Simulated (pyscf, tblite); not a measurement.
# Routes from F–SiH₃ + SiH₂ [singlet]

Candidate steps break at most two bonds and form at most two. Each was searched with GFN2-xTB (tblite) first. PySCF, gas phase, ωB97X-D3(BJ)/def2-SVP geometries. Correlated levels are frozen-core, on RHF or UHF. ΔMP2 is the change of the MP2 total energy from the triple- to the quadruple-zeta basis. Energies: CCSD(T)/def2-TZVPP + ΔMP2(QZVPP), eV, from the separated reactants, singlet surface; ΔG‡ with ideal gas, 1 atm, RRHO with modes under 100 cm⁻¹ raised to 100, one conformer, R ln 2 for chiral ones without a mode under 150 cm⁻¹.

```json
[
 {"products": "F–SiH₂–SiH₃", "type": "insertion into Si–F", "ΔE‡": "0.03", "ΔE": "-2.34", "ΔG‡ 298 K": "0.54", "ΔG‡ 900 K": "1.43", "ν‡ (cm⁻¹)": "257i"},
 {"products": "SiH₄ + F–SiH: [singlet]", "type": "four-centre exchange", "ΔE‡": "0.21", "ΔE": "-0.36", "ΔG‡ 298 K": "0.74", "ΔG‡ 900 K": "1.68", "ν‡ (cm⁻¹)": "242i"}
]
```

Row 1: Insertion of SiH₂ into a Si–H bond would give the same product; it is another step and is not listed here. On the reactant side the descent ends in an adduct with a F–Si contact, 0.39 eV under the separated species and 0.16 eV under the saddle at ωB97X-D3(BJ)/def2-TZVP. Row 2: On the reactant side the descent ends in an adduct with a F–Si contact, 0.43 eV under the separated species and 0.39 eV under the saddle at ωB97X-D3(BJ)/def2-TZVP. On the product side the descent ends in a complex, 0.34 eV under the separated species and 0.70 eV under the saddle at ωB97X-D3(BJ)/def2-TZVP. 

Candidates for which no direct saddle was found, with how the search ended (this doesn't prove that none exists):
- F–SiH₂–SiH: + H₂: search ended on a saddle between other species
- F–SiH=SiH₂ + H₂: search ended on a saddle between other species

Plain bond fissions and candidates not yet searched are not listed, and one of them may be faster. Each barrier is that of the saddle found; lower ones may exist. The CCSD(T) − MP2 part came from the unnamed code, without density fitting, on the same reference.
